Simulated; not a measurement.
## Molecular dynamics of CH$_{6}$FN$_{2}$P

The input (input.yaml):

```yaml
crystal:
  periodic: [false, false, false]
  atoms:
    - { symbol: "N", position_ang: [-1.079779, 1.338382, 0.941045] }
    - { symbol: P, position_ang: [-0.877942, -0.394145, 1.249362] }
    - { symbol: "N", position_ang: [0.66091, -0.879502, 0.37564] }
    - { symbol: C, position_ang: [0.808106, -0.682439, -1.008058] }
    - { symbol: F, position_ang: [0.835648, 0.767935, -1.405908] }
    - { symbol: H, position_ang: [-0.922571, 1.968455, 1.72281] }
    - { symbol: H, position_ang: [-0.879758, 1.717919, 0.015467] }
    - { symbol: H, position_ang: [-1.685507, -0.866273, 0.123251] }
    - { symbol: H, position_ang: [1.506654, -0.831299, 0.945267] }
    - { symbol: H, position_ang: [-0.055363, -1.092659, -1.556719] }
    - { symbol: H, position_ang: [1.755003, -1.103273, -1.381557] }
basis:
  gaussian: { orbitals: "6-31G" }
hamiltonian:
  xc: pbe
  dispersion: d4
md:
  timestep: 0.5
  n_steps: 250
  ensemble: nvt_langevin
  temperature: 400.0
  initial_velocities: maxwell_boltzmann
  seed: 454481
  friction: 0.001
scf:
  lower_state_search: "off"
```

Run as:

```bash
$ dft run input.yaml --threads 1 --pin off --max-ram 2048MiB --backend cpu --events-out ev --progress --plain --runs-dir out
```

It starts from a relaxed structure.

Output, in part (step lines, the closing report, with atoms numbered from 0):

```
md step     0: t =     0.00 fs  T =   363.6 K  F+E_penalty+E_count = -16105.37356421 eV  E_kin = 0.517040 eV  (16 SCF iters)
[... lines left out ...]
Total energy: -16105.15754014 eV, -591.8536231322 hartree
Atom 0 at    -1.518046     1.207927     1.046896 Å, force     0.142388    -0.847353    -0.631717 eV/Å
Atom 1 at    -1.135653    -0.567219     1.017322 Å, force    -0.506559     0.542017    -0.585649 eV/Å
Atom 2 at     0.493071    -0.898795     0.287640 Å, force    -0.441384     0.614575    -1.290668 eV/Å
Atom 3 at     0.994072    -0.391563    -0.957972 Å, force    -0.379389    -0.864462     0.297270 eV/Å
Atom 4 at     1.040782     1.082450    -0.983714 Å, force     0.117974    -0.091111    -0.119214 eV/Å
Atom 5 at    -1.176735     1.711320     1.845138 Å, force     0.142622     0.470619     0.598516 eV/Å
Atom 6 at    -1.479558     1.725174     0.162513 Å, force     0.098547    -0.014601     0.216809 eV/Å
Atom 7 at    -1.769894    -0.660681    -0.305351 Å, force    -0.120460    -0.257552     0.170474 eV/Å
Atom 8 at     1.169560    -1.187570     0.945118 Å, force     1.150623    -0.327213     1.150957 eV/Å
Atom 9 at     0.285375    -0.701350    -1.780844 Å, force     0.639207     0.382180     0.354834 eV/Å
Atom 10 at     2.045422    -0.784886    -1.102290 Å, force    -0.843570     0.392904    -0.161612 eV/Å
Dipole moment:     0.296516    -0.099772    -0.034732 e Å
```

The steps, from the saved trajectory:

```
time (fs)  T (K)  potential energy less start (eV)
        0    364                             0.000
        4    225                             0.206
        8    168                             0.301
       12    169                             0.302
       16    146                             0.325
       20    169                             0.286
       24    274                             0.149
       28    192                             0.259
       32    187                             0.282
       36    197                             0.289
       40    256                             0.209
       44    206                             0.265
       48    250                             0.186
       52    220                             0.256
       56    170                             0.319
       60    212                             0.241
       64    229                             0.229
       68    130                             0.364
       72    236                             0.235
       76    256                             0.209
       80    234                             0.262
       84    289                             0.182
       88    286                             0.192
       92    187                             0.362
       96    252                             0.283
      100    280                             0.234
      104    235                             0.282
      108    268                             0.244
      112    256                             0.291
      116    181                             0.391
      120    184                             0.405
      124    343                             0.192
```

All steps were run. The mean temperature of the second half is 40 % below the set value. A run of 0.12 ps of so small a system gives no equilibrium averages. Limits of this set-up: no polarisation functions.

The same pairs are bonded in the first frame and the last. Pairs count as bonded within 1.25 times the sum of covalent radii (0.12 Å more for H–H).

Last frame:

```xyz
11
Properties=species:S:1:pos:R:3
N -1.518 1.208 1.047
P -1.136 -0.567 1.017
N 0.493 -0.899 0.288
C 0.994 -0.392 -0.958
F 1.041 1.082 -0.984
H -1.177 1.711 1.845
H -1.480 1.725 0.163
H -1.770 -0.661 -0.305
H 1.170 -1.188 0.945
H 0.285 -0.701 -1.781
H 2.045 -0.785 -1.102
```

The run took 16 min on 1 thread of Arm Neoverse N1, on a shared host, peak memory 0.1 GiB.
